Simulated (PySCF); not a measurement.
# One shape, several levels: C5H6O (2-methylfuran)

Aim: a comparison of 4 runs (HF/def2-SVP, B3LYP/6-31G*, SVWN5/cc-pVDZ, MP2/pcseg-1) of C5H6O (2-methylfuran). Input form: a Python script.

Program for the calculation: PySCF 2.14.0.

**1. The system as given**

C5H6O has 12 atoms, charge 0, and is taken as a singlet. As SMILES, `Cc1ccco1`. The shape is that of a PBE0-D4/def2-TZVP optimisation.

Bond lengths: C1–C2 1.477 Å, C2–C3 1.356 Å, C3–C4 1.428 Å, C4–C5 1.351 Å, C2–O6 1.356 Å, C5–O6 1.354 Å, C1–H7 1.094 Å, C1–H8 1.090 Å, C1–H9 1.094 Å, C3–H10 1.078 Å, C4–H11 1.078 Å, C5–H12 1.077 Å. Some angles: C1–C2–C3 133.5°, C1–C2–O6 116.9°, C3–C2–O6 109.6°, C2–C3–C4 106.6°, C3–C4–C5 105.9°, C4–C5–O6 110.4°, C2–O6–C5 107.5°, C2–C1–H7 111.3°, C2–C1–H8 109.8°, C2–C1–H9 111.3°.

**2. Energy and gradient at HF/def2-SVP (run 1)**

File input.py:

```python
from pyscf import gto, scf

molecule = gto.M(
    atom='''
C     -0.453400    -0.439600     1.798400
C     -0.101300    -0.096900     0.405400
C      0.779700    -0.611000    -0.488400
C      0.650300     0.164600    -1.680000
C     -0.299100     1.089900    -1.418800
O     -0.765300     0.944000    -0.156200
H     -1.509300    -0.710100     1.886800
H      0.146800    -1.285500     2.132600
H     -0.269900     0.401100     2.473300
H      1.442900    -1.444200    -0.317900
H      1.192700     0.046200    -2.604400
H     -0.737000     1.886300    -1.996800
''',
    spin=0,
    max_memory=1860,
    basis='def2-svp',
    verbose=4,
)

myscf = scf.RHF(molecule)
myscf.conv_tol = 1e-10
myscf.kernel()
if not myscf.converged:
    myscf = myscf.newton().run(myscf.mo_coeff, myscf.mo_occ)

etot = myscf.e_tot
print('Final energy', etot)
grad = myscf.nuc_grad_method().kernel()
myscf.analyze()
```

Run with:

```console
$ OMP_NUM_THREADS=1 python input.py
```

Standard output:

```text
PySCF version 2.14.0

[... 100 lines left out ...]
MO #9   energy= -1.04033368258157  occ= 2
[... 20 lines left out ...]
MO #30  energy= 0.280020402403198  occ= 0
[... 20 lines left out ...]
MO #51  energy= 0.903639981128787  occ= 0
[... 20 lines left out ...]
MO #72  energy= 1.80952256288589   occ= 0
[... 20 lines left out ...]
MO #93  energy= 2.5487557848148    occ= 0
[... 20 lines left out ...]
MO #114 energy= 4.04164378733217   occ= 0
[... 129 lines left out ...]
Dipole moment(X, Y, Z, Debye):  0.39200, -0.51526,  0.14384
```

Wall time 14 s (1 thread of Intel Xeon Platinum 8375C at 2.90GHz (Ice Lake), shared host); peak memory 0.28 GiB.

**3. Energy and gradient at B3LYP/6-31G(d) (spherical functions) (run 2)**

File job.py:

```python
from pyscf import gto, dft

system = gto.M(
    atom=[
    ('C', (-0.453400, -0.439600, 1.798400)),
    ('C', (-0.101300, -0.096900, 0.405400)),
    ('C', (0.779700, -0.611000, -0.488400)),
    ('C', (0.650300, 0.164600, -1.680000)),
    ('C', (-0.299100, 1.089900, -1.418800)),
    ('O', (-0.765300, 0.944000, -0.156200)),
    ('H', (-1.509300, -0.710100, 1.886800)),
    ('H', (0.146800, -1.285500, 2.132600)),
    ('H', (-0.269900, 0.401100, 2.473300)),
    ('H', (1.442900, -1.444200, -0.317900)),
    ('H', (1.192700, 0.046200, -2.604400)),
    ('H', (-0.737000, 1.886300, -1.996800)),
],
    basis='6-31g*',
    verbose=4,
    max_memory=1860,
)

ks = dft.RKS(system, xc='b3lyp')
ks.conv_tol = 1e-10
ks.grids.level = 5
ks.kernel()
if not ks.converged:
    ks = ks.newton().run(ks.mo_coeff, ks.mo_occ)

e_tot = ks.e_tot
print('E(%s) = %.9f' % ('B3LYP', e_tot))
grad = ks.nuc_grad_method().kernel()
dip = ks.dip_moment()
pop, q = ks.mulliken_pop()
```

Run with:

```console
$ OMP_NUM_THREADS=1 python job.py
```

Standard output:

```text
PySCF version 2.14.0

[... 82 lines left out ...]
converged SCF energy = -269.338122437444
[... 13 lines left out ...]
Dipole moment(X, Y, Z, Debye):  0.27627, -0.39867,  0.16865
[... 109 lines left out ...]
charge of   11H =      0.14613
```

Run time: 38 s. Hardware: 1 thread of Intel Xeon Platinum 8375C at 2.90GHz (Ice Lake), shared host; peak memory 0.98 GiB.

Run 3 isn't shown in full; the table further down has it.

**4. Energy and forces at MP2/pcseg-1 (run 4)**

File input.py:

```python
from pyscf import gto, scf, mp

system = gto.M(
    atom='''
C     -0.856802    -0.830724     3.398483
C     -0.191429    -0.183114     0.766095
C      1.473419    -1.154623    -0.922942
C      1.228889     0.311049    -3.174740
C     -0.565217     2.059613    -2.681143
O     -1.446207     1.783901    -0.295175
H     -2.852164    -1.341895     3.565535
H      0.277412    -2.429243     4.030030
H     -0.510037     0.757969     4.673860
H      2.726686    -2.729142    -0.600744
H      2.253876     0.087305    -4.921603
H     -1.392728     3.564590    -3.773405
''',
    unit='bohr',
    verbose=4,
    basis='pcseg-1',
    charge=0,
    max_memory=1860,
)

mf = scf.RHF(system)
mf.conv_tol = 1e-10
mf.kernel()
if not mf.converged:
    mf = mf.newton().run(mf.mo_coeff, mf.mo_occ)

pt = mp.MP2(mf, frozen=6).run()
e_tot = pt.e_tot
print(f'total energy: {e_tot:.8f} hartree')
grad = pt.nuc_grad_method().kernel()
dip = mf.dip_moment()
pop, q = mf.mulliken_pop()
```

Run with:

```console
$ OMP_NUM_THREADS=1 python input.py
```

Standard output:

```text
PySCF version 2.14.0

[... 70 lines left out ...]
converged SCF energy = -267.5930116544
[... 8 lines left out ...]
total energy: -268.44465640 hartree
[... 8 lines left out ...]
Dipole moment(X, Y, Z, Debye):  0.42920, -0.56527,  0.15974
[... 127 lines left out ...]
charge of   11H =      0.12245
```

It took 31 s on 1 thread of Intel Xeon Platinum 8375C at 2.90GHz (Ice Lake), shared host; peak memory 0.91 GiB.

**5. All runs side by side**

| run | level | integration grid | frozen core orbitals | energy (Eh) | dipole moment (D) of the reference | HOMO energy (eV) | LUMO energy (eV) | wall time |
| --- | --- | --- | --- | --- | --- | --- | --- | --- |
| 1 | HF/def2-SVP | – | – | -267.470468 | 0.66 | -8.41 | 4.43 | 14 s |
| 2 | B3LYP/6-31G* (spherical functions) | 5 | – | -269.338122 | 0.51 | -5.78 | 0.73 | 38 s |
| 3 | SVWN5/cc-pVDZ | 5 | – | -267.026215 | 0.51 | -5.26 | -0.41 | 33 s |
| 4 | MP2/pcseg-1 | – | 6 | -268.444656 | 0.73 | -8.46 | 4.18 | 31 s |

**6. Results**

```
                                          quantity          value
                               run 4: total energy  -268.44466 Eh
       run 4: dipole moment (Hartree–Fock density)         0.73 D
        run 4: HOMO energy (Hartree–Fock orbitals)       -8.46 eV
        run 4: LUMO energy (Hartree–Fock orbitals)        4.18 eV
      run 4: HOMO–LUMO gap (Hartree–Fock orbitals)       12.64 eV
run 4: correlation energy (6 core orbitals frozen)     -851.6 mEh
                   run 4: largest force on an atom     0.724 eV/Å
```

In words: Over runs 1, 2, 3 the dipole moment (its size) runs from 0.51 D (B3LYP/6-31G*) to 0.66 D (HF/def2-SVP). The two ends differ in method and basis. Over runs 1, 2, 3 the HOMO–LUMO gap runs from 4.85 eV (SVWN5/cc-pVDZ) to 12.84 eV (HF/def2-SVP). Totals of different functionals can't be ranked against each other. All runs together took 1.9 min, the longest 38 s.
